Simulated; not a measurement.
Write a Python script for the program's Python interface that makes a composite energy at a relaxed geometry of AlS. Level of theory (for the species named): PBE0, def2-SVP basis, multiplicity 2, D4 dispersion.

```
atom   x (Å)   y (Å)   z (Å)
  Al  0.0000  0.0000  0.0000
   S  0.0000  0.0000  2.1800
```

The script, `composite_als.py`:
```python
"""Relax AlS cheaply, then refine its energy."""

import dft as az
import numpy as np

GEOMETRY = """
Al    0.00000    0.00000    0.00000
S     0.00000    0.00000    2.18000
"""


def main() -> None:
    molecule = az.Crystal.molecule()
    for line in GEOMETRY.strip().splitlines():
        symbol, *xyz = line.split()
        molecule = molecule.atom(symbol, [float(v) for v in xyz])

    base = (
        molecule.calculation()
        .basis(gaussian="def2-SVP")  # atom-centred Gaussian functions
        .functional("PBE0", dispersion="d4")
        .spin("collinear", total=1)
    )
    symbols = [site.symbol for site in molecule.cartesian_sites]
    start = np.array([site.position_ang for site in molecule.cartesian_sites], dtype=float)
    data = base.relax(force_tolerance=0.01).run(threads=1).report
    end = np.array(data["positions_ang"])
    print("final positions (A) and the move of each atom")
    for symbol, xyz, old in zip(symbols, end, start):
        print(f"{symbol:2s} {xyz[0]:10.5f} {xyz[1]:10.5f} {xyz[2]:10.5f}   {np.linalg.norm(xyz - old):7.4f}")

    minimum = az.Crystal.molecule()
    for symbol, place in zip(symbols, end):
        minimum = minimum.atom(symbol, place.tolist())
    at_minimum = minimum.calculation().spin("collinear", total=1)
    # MP2 extrapolated to the basis limit, plus the small-basis difference CCSD(T) - MP2
    level = lambda method, basis: at_minimum.basis(gaussian=basis).correlation(method).run(threads=1).report
    small, large, cluster = level("mp2", "cc-pVDZ"), level("mp2", "cc-pVTZ"), level("ccsd_t", "cc-pVDZ")
    corr = lambda each: (each["free_energy_ev"] - each["reference_energy_ev"]) / 27.211386246
    mp2_limit = (27 * corr(large) - 8 * corr(small)) / 19
    pieces = {"HF / cc-pVTZ": large["reference_energy_ev"] / 27.211386246, "MP2 correlation, DZ-TZ limit": mp2_limit, "CCSD(T) - MP2 / cc-pVDZ": corr(cluster) - corr(small)}
    for name, value in pieces.items():
        print(f"{name:32s} {value:14.6f} Ha")
    print(f"{'sum':32s} {sum(pieces.values()):14.6f} Ha")
    print("T1 diagnostic", round(cluster["correlation"]["coupled_cluster"]["t1_diagnostic"], 4))


if __name__ == "__main__":
    main()
```

Output of `python composite_als.py`:
```text
final positions (A) and the move of each atom
Al    0.00000   -0.00000    0.07304    0.0730
S    -0.00000    0.00000    2.10696    0.0730
HF / cc-pVTZ                        -639.478947 Ha
MP2 correlation, DZ-TZ limit          -0.236277 Ha
CCSD(T) - MP2 / cc-pVDZ               -0.027025 Ha
sum                                 -639.742249 Ha
T1 diagnostic 0.0314
```

Notes:
- Total energies depend on the basis set; only differences at equal settings carry meaning.
- The sum leaves out core correlation, relativity, the Hartree-Fock basis error and zero-point energy; a DZ-TZ extrapolation is rough.
- The run takes the species as open-shell (spin multiplicity 2), which needn't be its ground state.
- Inner cores stay frozen, so this is valence correlation.
- For Al to Cl the sets with a tight d function, cc-pV(X+d)Z, are usual.
- The spin state was assumed, and another may lie lower.
- An extrapolation from small basis sets is rough.
- Wall time of the script: 11 s on 1 thread of Intel(R) Xeon(R) Platinum 8488C (Sapphire Rapids), on a shared host, peak memory 0.2 GiB.
